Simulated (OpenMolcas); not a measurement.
# BSiH5F− (SMILES F[BH2-][SiH3]) at 4 levels

Aim: a comparison of 4 runs (HF/def2-SVP, PBE0/def2-SVP, B3LYP/6-311G**, TPSSh/aug-cc-pVDZ) of BSiH5F−. 

The calculation is run with OpenMolcas 26.06.

2 further runs of the same task are left out: 1 that didn't finish, 1 set aside as unsound or not needed.

### Step 1. Starting point

The species is BSiH5F− (8 atoms), meant as a singlet with charge -1. SMILES: `F[BH2-][SiH3]`. The shape is that of a GFN2-xTB optimisation.

Bond lengths: F1–B2 1.460 Å, B2–Si3 1.985 Å, B2–H4 1.227 Å, B2–H5 1.228 Å, Si3–H6 1.493 Å, Si3–H7 1.496 Å, Si3–H8 1.493 Å. Some angles: F1–B2–Si3 110.7°, F1–B2–H4 106.8°, F1–B2–H5 106.8°, Si3–B2–H4 111.7°, Si3–B2–H5 111.7°, B2–Si3–H6 119.7°, B2–Si3–H7 116.7°, B2–Si3–H8 119.5°, H4–B2–H5 108.8°, H6–Si3–H7 99.0°.

### Step 2. Energy and gradient at HF/def2-SVP (run 1)

run.inp reads:

```
* BFH5Si Hartree-Fock
>>> EXPORT MOLCAS_PRINT=2
&gateway
baslib=$CurrDir
basisset
F.def2-SVP....
F1 -1.937480 0.406580 -0.660960 angstrom
End of Basis
basisset
B.def2-SVP....
B2 -0.499490 0.332990 -0.901400 angstrom
End of Basis
basisset
Si.def2-SVP....
Si3 0.454800 -0.274440 0.729520 angstrom
End of Basis
basisset
H.def2-SVP....
H4 -0.139540 1.454280 -1.246950 angstrom
H5 -0.335260 -0.442010 -1.839350 angstrom
H6 0.373880 0.538550 1.978980 angstrom
H7 1.942360 -0.402970 0.629690 angstrom
H8 0.140720 -1.612990 1.310460 angstrom
End of Basis
&seward
&scf
charge=-1
thresholds=1e-10 1e-07 1e-07 1e-05
prorbitals=1 2
&alaska
```

The basis set def2-SVP is read from a file made from the Basis Set Exchange's data (not shown).

Run with:

```sh
$ export MOLCAS_MEM=1860
$ pymolcas run.inp > run.log
```

The log of the run:

```text
--- Start Module: gateway ---
[...]
--- Stop Module: gateway /rc=_RC_ALL_IS_WELL_ ---
[...]
      Basis functions           71
[...]
--- Start Module: scf ---
[...]
       Convergence after  16 Iterations
[...]
::    Total SCF energy                               -415.8105970052
[...]
      Total spin, S                                     0.0000000000
[...]
      Total electronic charge=   34.000000
      Total            charge=   -1.000000
[...]
      Dipole Moment (debye):
      Origin of the operator (angstrom)=   -0.4377    0.0515   -0.0195
                   X=  1.0100E-01               Y= -4.1842E-01               Z=  1.3121E+00           Total=  1.3809E+00
      Center of Charge (angstrom)
[...]
 *              Molecular gradients               *
 **************************************************
  Irreducible representation: a
 ------------------------------------------------------------------------------------------
                              X                       Y                       Z
 ------------------------------------------------------------------------------------------
  F1               -3.00028759990489E-03    2.02125711368373E-03   -5.43737082788787E-03
  B2                3.41934673901663E-02   -1.01408949385444E-02    2.12601259797784E-02
  SI3              -1.43888873814362E-02    7.51531397095562E-03   -1.93287562244580E-02
  H4               -1.00134331232166E-02   -4.85759662401009E-03   -9.12259689611172E-04
  H5               -8.82968212492397E-03    6.21898887560124E-03    2.38006355016296E-03
  H6                3.70786335776124E-03   -7.76062689737111E-03   -3.98083624190626E-03
  H7               -6.94851606093705E-03   -8.36585575710258E-04    5.25043071911222E-03
  H8                5.27947554258912E-03    7.84014407537237E-03    7.68602734851020E-04
[...]
```

Run time: 4.5 s. Hardware: 1 thread of Intel Xeon 6975P-C (Granite Rapids), shared host; peak memory 0.41 GiB.

### Step 3. Energy and forces at PBE0/def2-SVP (run 2)

mol.input reads:

```
&GATEWAY
 BasLib = $CurrDir
 Coord
 8
 bohr
 F     -3.66130657     0.76832485    -1.24903338
 B     -0.94389930     0.62925990    -1.70339913
 Si     0.85944744    -0.51861644     1.37859300
 H     -0.26369238     2.74819091    -2.35639399
 H     -0.63354958    -0.83527784    -3.47586775
 H      0.70653080     1.01771200     3.73973021
 H      3.67052844    -0.76150294     1.18994164
 H      0.26592226    -3.04810934     2.47641050
 Basis = def2-SVP
 Group = NoSym

&SEWARD
 GridInput
 Grid=UltraFine
 End of Grid

&SCF
 Charge = -1
 KSDFT = PBE0
 Thresholds = 1e-10 1e-07 1e-07 1e-05
 PrOrbitals = 1 2

&ALASKA
```

The basis set def2-SVP is read from a file made from the Basis Set Exchange's data (not shown).

Run with:

```sh
$ export MOLCAS_MEM=1860
$ pymolcas mol.input > mol.log
```

The log of the run:

```text
--- Start Module: gateway ---
[...]
--- Stop Module: gateway /rc=_RC_ALL_IS_WELL_ ---
[...]
      Basis functions           71
[...]
--- Start Module: scf ---
[...]
       Convergence after  16 Iterations
[...]
::    Total KS-DFT energy                            -416.8048210280
[...]
      Total spin, S                                     0.0000000000
[...]
      Total electronic charge=   34.000000
      Total            charge=   -1.000000
[...]
      Dipole Moment (debye):
      Origin of the operator (angstrom)=   -0.4377    0.0515   -0.0195
                   X= -2.2945E-01               Y= -3.4063E-01               Z=  1.1710E+00           Total=  1.2409E+00
      Center of Charge (angstrom)
[...]
 *              Molecular gradients               *
 **************************************************
  Irreducible representation: a
 ------------------------------------------------------------------------------------------
                              X                       Y                       Z
 ------------------------------------------------------------------------------------------
  F1               -3.27731497522521E-03    1.97439992185555E-03   -5.20623851322222E-03
  B2                3.34267456822701E-02   -7.57432254252610E-03    1.33503485926267E-02
  SI3              -7.33776884367021E-03    2.47101260110338E-03   -5.56385270540183E-03
  H4               -1.10475189055562E-02   -6.08612135743858E-03   -6.63699817620378E-04
  H5               -9.62899631378861E-03    7.25843121088676E-03    3.34691263781295E-03
  H6                2.82437625119134E-03   -7.93955747484199E-03   -7.12626158924046E-03
  H7               -9.61884506413524E-03   -2.10920295047878E-05    3.52509847325266E-03
  H8                4.65932216885201E-03    9.91724967047558E-03   -1.66230707819648E-03
[...]
```

Run time: 19 s. Hardware: 1 thread of Intel Xeon 6975P-C (Granite Rapids), shared host; peak memory 0.42 GiB.

Run 3 isn't shown in full; the table further down has it.

### Step 4. Energy and forces at TPSSh/aug-cc-pVDZ (run 4)

job.inp reads:

```
* BFH5Si Kohn-Sham DFT

&GATEWAY
  BasLib=$CurrDir
  Coord
  8
  angstrom
  F       -1.937480       0.406580      -0.660960
  B       -0.499490       0.332990      -0.901400
  Si       0.454800      -0.274440       0.729520
  H       -0.139540       1.454280      -1.246950
  H       -0.335260      -0.442010      -1.839350
  H        0.373880       0.538550       1.978980
  H        1.942360      -0.402970       0.629690
  H        0.140720      -1.612990       1.310460
  Basis=aug-cc-pVDZ
  Group=NoSym

&SEWARD
  GridInput
  Grid=UltraFine
  End of Grid

&SCF
  Charge=-1
  KSDFT=HYB_MGGA_XC_TPSSH
  Thresholds=1e-10 1e-07 1e-07 1e-05
  PrOrbitals=1 2

&ALASKA
```

The basis set aug-cc-pVDZ is read from a file made from the Basis Set Exchange's data (not shown).

Run with:

```sh
$ export MOLCAS_MEM=1860
$ pymolcas job.inp > job.log
```

The log of the run:

```text
--- Start Module: gateway ---
[...]
--- Stop Module: gateway /rc=_RC_ALL_IS_WELL_ ---
[...]
      Basis functions          118
[...]
--- Start Module: scf ---
[...]
       Convergence after  19 Iterations
[...]
::    Total KS-DFT energy                            -417.3057884804
[...]
      Total spin, S                                     0.0000000000
[...]
      Total electronic charge=   34.000000
      Total            charge=   -1.000000
[...]
      Dipole Moment (debye):
      Origin of the operator (angstrom)=   -0.4377    0.0515   -0.0195
                   X= -1.4337E-01               Y= -3.3740E-01               Z=  1.1323E+00           Total=  1.1902E+00
      Center of Charge (angstrom)
[...]
 *              Molecular gradients               *
 **************************************************
  Irreducible representation: a
 ------------------------------------------------------------------------------------------
                              X                       Y                       Z
 ------------------------------------------------------------------------------------------
  F1                1.58494720244899E-02    4.54865408099803E-04   -6.66286018601514E-03
  B2                8.81027569764958E-03   -7.06277297380919E-03    1.98457736869376E-02
  SI3              -9.30207020030505E-03    4.14305801153603E-03   -1.02563042166155E-02
  H4               -7.60738056472565E-03   -3.96349126556750E-03   -8.95726362028171E-04
  H5               -6.64116792070102E-03    5.04089869672608E-03    1.76464199517135E-03
  H6                3.01014340614436E-03   -8.16476142154388E-03   -6.70418851261489E-03
  H7               -8.98158570959495E-03   -2.69153337672134E-04    4.10918353709688E-03
  H8                4.86231326704012E-03    9.82135688218744E-03   -1.20051994188608E-03
[...]
```

Run time: 78 s. Hardware: 1 thread of Intel Xeon 6975P-C (Granite Rapids), shared host; peak memory 0.73 GiB.

### Step 5. All runs side by side

```
run              level  integration grid  energy (Eh)  HOMO energy (eV)  LUMO energy (eV)  HOMO–LUMO gap (eV)  wall time
  1        HF/def2-SVP                 –  -415.810597             -4.76              9.61               14.37      4.5 s
  2      PBE0/def2-SVP         UltraFine  -416.804821             -1.61              6.30                7.90       19 s
  3     B3LYP/6-311G**         UltraFine  -417.333720             -1.58              5.59                7.17       27 s
  4  TPSSh/aug-cc-pVDZ         UltraFine  -417.305788             -1.31              3.15                4.47       78 s
```

### Step 6. What came out

```
                                                    quantity          value
                                         run 4: total energy  -417.30579 Eh
                                          run 4: HOMO energy       -1.31 eV
                                          run 4: LUMO energy        3.15 eV
run 4: HOMO–LUMO gap (to an unbound level, set by the basis)        4.47 eV
                             run 4: largest force on an atom     1.174 eV/Å
```

**Reading.** The HOMO–LUMO gap runs from 4.47 eV (TPSSh/aug-cc-pVDZ) to 14.37 eV (HF/def2-SVP). The two ends differ in method and basis. The empty levels of an anion lie above zero and hang on the basis. Totals of different functionals can't be ranked against each other. All runs together took 2.1 min, the longest 78 s.
